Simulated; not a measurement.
## Hexagonal-diamond Si (model structure): band gap by level of theory

No measured value is used here.

| level (code) | value (eV) | cell (Å³/atom) |
|---|---|---|
| LDA | 0.27 | 19.68 |
| PBEsol | 0.29 | 20.03 |
| r²SCAN | 0.61 | 20.16 |
| HSE06 | 0.96 | 20.12 |
| PBE0 | 1.63 | 20.16 |

Computed values are for a static lattice.  LDA, PBEsol, r²SCAN, HSE06, PBE0: the gap is read on the k mesh or supercell of the run alone and can be too large. Values are at the level's own relaxed cell; PBE0 at the r²SCAN cell. K meshes differ between the levels. The program's density-functional and Hartree–Fock values are scalar-relativistic unless marked +SOC, with PAW data made under PBE.

A model structure was made by putting elements into a prototype or built by hand; it is no filed structure, need not be a known phase, and can be a saddle point held by its symmetry.

The program is a quantum-chemistry and plane-wave code.
